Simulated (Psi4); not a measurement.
# UHF/3-21G run of CH3O (hydroxymethyl radical)

What is the vertical ionisation energy of CH3O (hydroxymethyl radical) at UHF/3-21G? 

The results are computed with Psi4 1.11.

## Step 1: The molecule

CH3O has 5 atoms, charge 0, and is taken as a doublet. As SMILES, `[CH2]O`. Geometry: relaxed at PBE0-D4/def2-TZVP. This is one conformer, not always the lowest.

Bond lengths: C1–O2 1.357 Å, C1–H3 1.080 Å, C1–H4 1.084 Å, O2–H5 0.960 Å. Angles: C1–O2–H5 109.6°, O2–C1–H3 113.9°, O2–C1–H4 119.2°, H3–C1–H4 121.2°.

## Step 2: The energy at UHF/3-21G

input.inp

```
memory 1.6 GB

molecule system {
  0 2
  C     -0.327200    -0.313600     0.020200
  O      0.269400     0.900700     0.120200
  H     -1.375200    -0.266500    -0.236200
  H      0.274300    -1.179600    -0.230000
  H      1.208500     0.785300     0.284400
  symmetry c1
}

set {
  basis         3-21G
  reference     uhf
  puream        true
  e_convergence 1e-09
  d_convergence 1e-08
  scf_type      pk
  maxiter       100
}

energy_value = energy("hf")
print_variables()
```

Launch:

```sh
$ psi4 -i input.inp -o input.out -n 1
```

input.out:

```text
[...]
  Running in c1 symmetry.
[...]
  Nuclear repulsion =   35.444448525941397
[...]
  Multiplicity = 2
[...]
  Nalpha       = 9
  Nbeta        = 8
[...]
    Number of basis functions: 24
[...]
   @UHF iter   1:  -113.73345711618046   -6.20362e-01   1.07135e-02 ADIIS/DIIS
[...]
   @UHF iter  14:  -113.77198539229670   -1.27898e-13   4.44107e-09 DIIS
[...]
   @S^2 Observed:                7.600167485E-01
[...]
    Orbital Energies [Eh]
    ---------------------
    Alpha Occupied:
       1A    -20.471656     2A    -11.216364     3A     -1.395685
       4A     -0.916131     5A     -0.708695     6A     -0.617043
       7A     -0.597977     8A     -0.504571     9A     -0.327944
    Alpha Virtual:
      10A      0.260057    11A      0.303481    12A      0.367705
      13A      0.463607    14A      0.927504    15A      0.965767
      16A      1.018609    17A      1.163818    18A      1.264711
      19A      1.366693    20A      1.634367    21A      1.810635
      22A      1.987577    23A      2.147766    24A      3.304550
[...]
  @UHF Final Energy:  -113.77198539229670
   => Energetics <=
    Nuclear Repulsion Energy =             35.4444485259413966
    One-Electron Energy =                -225.5151193615282637
    Two-Electron Energy =                  76.2986854432901680
    Total Energy =                       -113.7719853922966990
  UHF NO Occupations:
  HONO-2 :    7  A 1.9989264
  HONO-1 :    8  A 1.9973591
[...]
 Multipole Moments:
 ------------------------------------------------------------------------------------
     Multipole            Electronic (a.u.)      Nuclear  (a.u.)        Total (a.u.)
 ------------------------------------------------------------------------------------
 L = 1.  Multiply by 2.5417464519 to convert [e a0] to [Debye]
 Dipole X            :          0.4607393            0.0575651            0.5183044
 Dipole Y            :          0.9700250           -1.5213435           -0.5513186
 Dipole Z            :          0.2910624           -0.3498463           -0.0587839
 Magnitude           :                                                    0.7589777
[...]
```

It took 3.3 s on 1 thread of AMD EPYC 7R43 (Zen 3), shared host; peak memory 0.17 GiB.

## Step 3: The singlet cation: energy and forces at HF/3-21G

calc.in

```
memory 1.6 GB

molecule system {
  1 1
  C     -0.61831839    -0.59261811     0.03817247
  O      0.50909222     1.70207632     0.22714508
  H     -2.59875137    -0.50361201    -0.44635331
  H      0.51835188    -2.22912094    -0.43463701
  H      2.28373402     1.48400193     0.53743811
  units au
  symmetry c1
}

set {
  basis         3-21G
  reference     rhf
  puream        true
  e_convergence 1e-09
  d_convergence 1e-08
  scf_type      pk
}

energy_value, wavefunction = gradient("hf", return_wfn=True)
oeprop(wavefunction, "MULLIKEN_CHARGES", "QUADRUPOLE", "WIBERG_LOWDIN_INDICES", title="HF")
```

Launch:

```sh
$ psi4 -n 1 calc.in calc.out
```

calc.out (excerpt; [...] marks lines left out):

```text
[...]
  Running in c1 symmetry.
[...]
  Nuclear repulsion =   35.444448540295475
[...]
  Multiplicity = 1
[...]
  Nalpha       = 8
  Nbeta        = 8
[...]
    Number of basis functions: 24
[...]
   @RHF iter   1:  -113.43547437757188   -3.22379e-01   1.25562e-02 DIIS/ADIIS
[...]
   @RHF iter  12:  -113.49034814697275   -7.38964e-13   8.02653e-09 DIIS
[...]
    Orbital Energies [Eh]
    ---------------------
    Doubly Occupied:
       1A    -20.865060     2A    -11.653080     3A     -1.752719
       4A     -1.240733     5A     -1.064803     6A     -0.974674
       7A     -0.869845     8A     -0.851524
[...]
  @RHF Final Energy:  -113.49034814697275
   => Energetics <=
    Nuclear Repulsion Energy =             35.4444485402954754
    One-Electron Energy =                -219.3247161936188832
    Two-Electron Energy =                  70.3899195063506653
    Total Energy =                       -113.4903481469727495
[...]
  -Total Gradient:
     Atom            X                  Y                   Z
    ------   -----------------  -----------------  -----------------
       1       -0.030583893704    -0.090898870712     0.052132958199
       2        0.054546184733     0.103241773500    -0.009987429196
       3       -0.000683339778     0.002419755787    -0.018480937637
       4        0.003090449353     0.001966964196    -0.022288599422
       5       -0.026369400604    -0.016729622771    -0.001375991945
[...]
 Multipole Moments:
 ------------------------------------------------------------------------------------
     Multipole            Electronic (a.u.)      Nuclear  (a.u.)        Total (a.u.)
 ------------------------------------------------------------------------------------
 L = 1.  Multiply by 2.5417464519 to convert [e a0] to [Debye]
 Dipole X            :          0.1568226            0.0575651            0.2143877
 Dipole Y            :          0.1191436           -1.5213435           -1.4021999
 Dipole Z            :          0.2830017           -0.3498463           -0.0668445
 Magnitude           :                                                    1.4200686
 L = 2.  Multiply by 1.3450342976 to convert [e a0^2] to [Debye ang]
 Quadrupole XX       :        -20.3942351           16.5862830           -3.8079521
 Quadrupole XY       :        -10.9505253           12.3744007            1.4238754
[...]
  Mulliken Charges: (a.u.)
   Center  Symbol    Alpha    Beta     Spin     Total
[...]
```

Run time: 3.3 s. Hardware: 1 thread of AMD EPYC 7R43 (Zen 3), shared host; peak memory 0.17 GiB.

## Step 4: What came out

At UHF/3-21G:

| quantity | value |
| --- | --- |
| doublet CH3O: total energy | -113.77199 Eh |
| doublet CH3O: dipole moment | 1.93 D |
| doublet CH3O: HOMO energy (highest over α and β) | -8.92 eV |
| doublet CH3O: LUMO energy (lowest over α and β) | 5.23 eV |
| doublet CH3O: ⟨S²⟩ | 0.760 |
| singlet cation: total energy | -113.49035 Eh |
| singlet cation: HOMO energy | -23.17 eV |
| singlet cation: LUMO energy | -6.42 eV |
| singlet cation: HOMO–LUMO gap | 16.75 eV |
| singlet cation: largest force on an atom | 6.026 eV/Å |
| vertical ionisation energy (to the singlet cation) | 7.664 eV |

What this shows: The vertical ionisation energy comes to 7.66 eV (177 kcal/mol). Only the singlet of the ionised species was computed; a triplet could lie lower.
